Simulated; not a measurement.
A run for the program: R-r2SCAN/def2-TZVPPD on SO2 (SMILES O=S=O). Files ending in .json are basis or fitting sets from the Basis Set Exchange.

Input:
```yaml
crystal:
  periodic: [false, false, false]
  atoms:
    - {symbol: O, position_ang: [0.16509711, 1.20924521, 3.47304584]}
    - {symbol: S, position_ang: [0.40659848, -0.20337849, 3.35081768]}
    - {symbol: O, position_ang: [-0.71235781, -1.10561971, 3.40262023]}
basis:
  gaussian:
    orbitals: def2-TZVPPD.json
hamiltonian:
  xc: {name: r2SCAN}
scf: {lower_state_search: off}
```

Program output:

```
WARN dft: RAYON_NUM_THREADS=1 ignored (pool sized by the plan → 1); use --threads N
Functional definition: r2SCAN
these checks for a lower state are left out or cut short: stability, starts, cluster_reference, orbital_swaps, neighbouring_geometries, increment
integrals: 0.04 GiB planned
686 factors; their error is unknown
mean field: 0.37 GiB planned
mean field evaluation 1: about -14919.7152 eV, gradient 7.4e1 eV
mean field evaluation 2: about -14876.1272 eV, gradient 1.7e2 eV
mean field evaluation 4: about -14928.6369 eV, gradient 4.3e0 eV
mean field evaluation 8: about -14928.6705 eV, gradient 2.0e-2 eV
mean field evaluation 16: about -14928.6608 eV, gradient 5.8e-6 eV
mean field -14928.66083322 eV, -548.6181666111 hartree, gradient 2.4e-6 eV, S^2 0.000000; 0 other end points of the search recorded, 0 dependent functions left out
reference -14928.66084936 eV, -548.6181672041 hartree; 16, 16 occupied and 115, 115 virtual orbitals, 686 factors
Total energy: -14928.66084936 eV, -548.6181672041 hartree
Checks for a lower state left out: stability, starts, cluster_reference, orbital_swaps, neighbouring_geometries, increment
```

The run converged.

Cost: roughly 1.3 core-seconds.
